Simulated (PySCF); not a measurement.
PySCF input:

```python
from pyscf import gto, scf, dft

mol = gto.M(
    atom='''
    P    -0.00494663   -0.00315703    0.11662516
    H     0.03811855    1.04938416   -0.84687971
    H     0.03608089   -1.00202865   -0.90249773
    ''',
    basis='def2-tzvpd',
    charge=1,
    spin=0,
    verbose=4,
)

mf = dft.RKS(mol, xc='m06l').density_fit(auxbasis='def2-universal-jkfit')
mf.grids.level = 4
mf.conv_tol = 1e-9
mf.max_cycle = 100
mf.max_memory = 1500
mf.kernel()
if not mf.converged:
    mf = mf.newton()
    mf.kernel(mf.make_rdm1())
mf.analyze()
```

Q: What final total energy does it print?

A: -342.14534 Eh (M06-L/def2-TZVPD).
